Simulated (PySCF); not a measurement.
Z-matrix (Å, degrees):
```
C
O 1 1.2934
H 1 1.1288 2 109.95
H 1 1.1288 3 108.99 2 120.58
H 1 1.1288 3 108.99 4 118.85
```
Charge +1, spin multiplicity 3.

### Question
Estimate the total energy and highest occupied spin orbital that B3LYP-D3(BJ)/def2-TZVP (PySCF 2.14.0) returns for this input.

### Answer

| Quantity | Value |
|---|---|
| total energy | -114.7156 Ha |
| highest occupied spin orbital | -18.63 eV |
